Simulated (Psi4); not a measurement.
# UB3LYP/def2-TZVPD (sweep point 4) run of BH2SO (SMILES O[B]S)

Aim: the vertical electron affinity of BH2SO at UB3LYP/def2-TZVPD (sweep point 4), from 2 runs. 

The results are computed with Psi4 1.11.

4 further runs of the same task are left out: 4 set aside as unsound or not needed.

## Step 1: Starting point

The species is BH2SO (5 atoms), meant as a doublet with charge 0. SMILES: `O[B]S`. Geometry: relaxed at PBE0-D4/def2-TZVP. This is a higher conformer, about 7 kJ/mol above the lowest found by a separate search.

Bond lengths: O1–B2 1.334 Å, B2–S3 1.785 Å, O1–H4 0.966 Å, S3–H5 1.356 Å. Angles: O1–B2–S3 132.0°, B2–O1–H4 116.7°, B2–S3–H5 99.8°.

## Step 2: The energy at UB3LYP/def2-TZVPD (sweep point 4)

Input file job.in:

```
memory 1600 mb

molecule mol {
  0 2
  O     -1.294700    -0.054700    -0.435600
  B     -0.454300     0.825600     0.109700
  S      1.253800     0.694200     0.611100
  H     -0.947100    -0.940000    -0.604700
  H      1.492100    -0.598600     0.278200
  symmetry c1
}

set {
  basis                def2-TZVPD
  reference            uks
  puream               true
  scf_type             pk
  dft_radial_points    50
  dft_spherical_points 194
  maxiter              150
}

energy("b3lyp")
```

Started as:

```sh
$ psi4 -i job.in -o job.out -n 1
```

job.out, cut to the lines that bear on the results:

```text
[...]
  Running in c1 symmetry.
[...]
  Nuclear repulsion =   80.849772422660863
[...]
  Multiplicity = 2
[...]
  Nalpha       = 16
  Nbeta        = 15
[...]
    Number of basis functions: 141
[...]
   @UKS iter   1:  -499.31148577634531   -1.99048e-01   5.77526e-03 DIIS/ADIIS
[...]
   @UKS iter   9:  -499.54851169618905   -8.12457e-08   5.93265e-07 DIIS
[...]
   @S^2 Observed:                7.526449953E-01
[...]
    Orbital Energies [Eh]
    ---------------------
    Alpha Occupied:
       1A    -88.872464     2A    -19.178799     3A     -7.951144
       4A     -6.817831     5A     -5.913869     6A     -5.909528
       7A     -5.906921     8A     -1.064393     9A     -0.758790
      10A     -0.600036    11A     -0.475442    12A     -0.442165
      13A     -0.405070    14A     -0.353840    15A     -0.290278
      16A     -0.211418
    Alpha Virtual:
      17A     -0.023241    18A     -0.019462    19A      0.002689
      20A      0.014399    21A      0.027642    22A      0.034025
      23A      0.055287    24A      0.068223    25A      0.079568
[...]
  @UKS Final Energy:  -499.54851169618905
   => Energetics <=
    Nuclear Repulsion Energy =             80.8497724226608625
    One-Electron Energy =                -848.2459801891217239
    Two-Electron Energy =                 299.3957112804478129
    DFT Exchange-Correlation Energy =     -31.5480152101759863
    Empirical Dispersion Energy =           0.0000000000000000
    VV10 Nonlocal Energy =                  0.0000000000000000
    Total Energy =                       -499.5485116961890526
[...]
 Multipole Moments:
 ------------------------------------------------------------------------------------
     Multipole            Electronic (a.u.)      Nuclear  (a.u.)        Total (a.u.)
 ------------------------------------------------------------------------------------
 L = 1.  Multiply by 2.5417464519 to convert [e a0] to [Debye]
 Dipole X            :         -0.4966080            0.7379454            0.2413374
 Dipole Y            :          1.7773014           -2.6623430           -0.8850416
 Dipole Z            :          0.4038134           -0.6066986           -0.2028852
 Magnitude           :                                                    0.9395237
[...]
```

Run time: 8.1 s. Hardware: 1 thread of AMD EPYC 9R45 (Zen 5), shared host; peak memory 1 GiB.

## Step 3: The singlet anion

Input file bh2os.in:

```
memory 1.6 GB

molecule {
  -1 1
  O     -1.294700    -0.054700    -0.435600
  B     -0.454300     0.825600     0.109700
  S      1.253800     0.694200     0.611100
  H     -0.947100    -0.940000    -0.604700
  H      1.492100    -0.598600     0.278200
  units angstrom
  symmetry c1
}

set {
  puream true
  scf_type pk
  dft_radial_points 50
  dft_spherical_points 194
}

energy('b3lyp/def2-TZVPD')
print_variables()
```

Started as:

```sh
$ psi4 -i bh2os.in -o bh2os.out -n 1
```

bh2os.out, cut to the lines that bear on the results:

```text
[...]
  Running in c1 symmetry.
[...]
  Nuclear repulsion =   80.849772422660863
[...]
  Multiplicity = 1
[...]
  Nalpha       = 16
  Nbeta        = 16
[...]
    Number of basis functions: 141
[...]
   @RKS iter   1:  -499.10993417526583    2.50410e-03   6.81422e-03 ADIIS/DIIS
[...]
   @RKS iter  10:  -499.56767491983970   -7.24153e-08   5.09291e-07 DIIS
[...]
    Orbital Energies [Eh]
    ---------------------
    Doubly Occupied:
       1A    -88.677288     2A    -18.984016     3A     -7.756546
       4A     -6.591978     5A     -5.719835     6A     -5.713960
       7A     -5.712610     8A     -0.867880     9A     -0.561946
      10A     -0.397284    11A     -0.273671    12A     -0.247248
      13A     -0.210215    14A     -0.163822    15A     -0.103020
      16A      0.032598
[...]
  @RKS Final Energy:  -499.56767491983970
   => Energetics <=
    Nuclear Repulsion Energy =             80.8497724226608625
    One-Electron Energy =                -854.3259435909736794
    Two-Electron Energy =                 305.5850450159725256
    DFT Exchange-Correlation Energy =     -31.6765487674994048
    Empirical Dispersion Energy =           0.0000000000000000
    VV10 Nonlocal Energy =                  0.0000000000000000
    Total Energy =                       -499.5676749198397033
[...]
 Multipole Moments:
 ------------------------------------------------------------------------------------
     Multipole            Electronic (a.u.)      Nuclear  (a.u.)        Total (a.u.)
 ------------------------------------------------------------------------------------
 L = 1.  Multiply by 2.5417464519 to convert [e a0] to [Debye]
 Dipole X            :         -0.0425428            0.7379454            0.6954026
 Dipole Y            :          1.7764872           -2.6623430           -0.8858557
 Dipole Z            :          0.5478304           -0.6066986           -0.0588682
 Magnitude           :                                                    1.1277369
[...]
```

It took 6.6 s on 1 thread of AMD EPYC 9R45 (Zen 5), shared host; peak memory 1 GiB.

## Step 4: Summary of results

Level: UB3LYP/def2-TZVPD (sweep point 4).

| quantity | value |
| --- | --- |
| doublet BH2SO: total energy | -499.54851 Eh |
| doublet BH2SO: dipole moment | 2.39 D |
| doublet BH2SO: HOMO energy (highest over α and β) | -5.75 eV |
| doublet BH2SO: LUMO energy (lowest over α and β) | -2.18 eV |
| doublet BH2SO: ⟨S²⟩ | 0.753 |
| singlet anion: total energy | -499.56767 Eh |
| singlet anion: HOMO energy | 0.89 eV |
| singlet anion: LUMO energy | 3.08 eV |
| singlet anion: HOMO–LUMO gap (to an unbound level, set by the basis) | 2.19 eV |
| vertical electron affinity (to the singlet anion) | 0.521 eV |

At fixed nuclei the extra electron is bound by 0.52 eV (12.0 kcal/mol). The HOMO (singlet anion) lies at positive energy, 0.89 eV; only total energies tell whether the electron is bound.
